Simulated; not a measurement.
Band gap of solid bromine at several levels of theory

No measured gap is given here.

```
level (code)                   value (eV)  cell (Å³/atom)
------------------------  ---------------  --------------
LDA+SOC            1.35 (direct)           34.23
PBE                         1.62           34.23
PBEsol                      1.56           34.23
RPBE             1.69 (indirect)           34.23
PBE-D4                      1.32           30.81
r²SCAN-D4                   1.67           31.58
PBE0               3.72 (direct)           40.21
G0W0@PBEsol+SOC     2.89 ± 0.004           34.23
```

Computed values are for a static lattice. Levels without +SOC have no spin–orbit coupling; where heavier elements are present it shifts gaps, mostly down, and can invert bands.  The ± on the G0W0 value covers only the spread of its basis extrapolation and the last step in k mesh, not the error of the method. PBE-D4, r²SCAN-D4: the gap is read on the k mesh or supercell of the run alone and can be too large. PBE0: the cell comes from a level without a dispersion term, which matters for the spacing of layers, chains or molecules. Values are at the measured cell (atoms relaxed with PBEsol); PBE-D4 at the level's own relaxed cell; r²SCAN-D4 at the level's own equilibrium cell; PBE0 at the level's own equilibrium cell. Cutoffs and k meshes differ between the levels. The program's density-functional and Hartree–Fock values are scalar-relativistic unless marked +SOC, with PAW data made under PBE.

The program is a quantum-chemistry and plane-wave code.
